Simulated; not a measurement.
Z-matrix (Å, degrees):
```
C
O 1 1.413
H 1 1.094 2 111.6
H 1 1.095 2 111.1 3 -121.6
H 1 1.089 2 106.7 3 119.0
C 2 1.369 1 114.9 3 70.4
O 6 1.441 2 111.8 1 -76.6
H 6 1.088 2 107.4 1 168.9
H 6 1.094 2 112.5 1 45.4
C 7 1.334 6 117.9 2 102.9
O 10 1.196 7 126.8 6 -0.3
H 10 1.100 7 108.8 6 179.5
```

Charge 0, multiplicity 1.

Problem. List the PBE/def2-TZVPP orbital energies in eV. (An estimate is asked.)

Solution. Computed: Occupied: -511.79, -511.00, -510.23, -272.33, -271.79, -270.19, -28.24, -26.69, -25.66, -18.84, -16.90, -14.67, -13.54, -12.84, -12.28, -11.55, -10.88, -10.71, -9.92, -8.93, -8.16, -7.77, -7.01, -6.49. Lowest empty: -1.28, 0.84, 1.41, 1.52, 1.64, 1.82, 2.14, 2.68.
